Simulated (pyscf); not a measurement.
Thermochemistry of product channels of H₂P–PH₂ + GaH₃ on the singlet surface, in kcal/mol, from ωB97M-D3(BJ)/def2-TZVP energies (ideal gas, 1 atm, RRHO with modes under 100 cm⁻¹ raised to 100, one conformer, R ln 2 for chiral ones without a mode under 150 cm⁻¹). Structures and frequencies: ωB97X-D3(BJ)/def2-SVP in PySCF.

| products | ΔE | ΔH(298 K) | ΔG(298 K) | ΔG(900 K) |
|---|---|---|---|---|
| H₂P–GaH₂ + PH₃ | -11.4 | -10.9 | -11.5 | -13.0 |
| H₂P–PH–GaH₂ + H₂ | -8.5 | -9.1 | -6.7 | -3.6 |

These are energies of the channels, which say nothing of barriers. H₂P–PH–GaH₂ lies 8.8 kcal/mol over its isomer H₂P–GaH–PH₂ (electronic energy, ωB97M-D3(BJ)/def2-TZVP). Elements up to Kr have no core potential and no relativistic terms here.
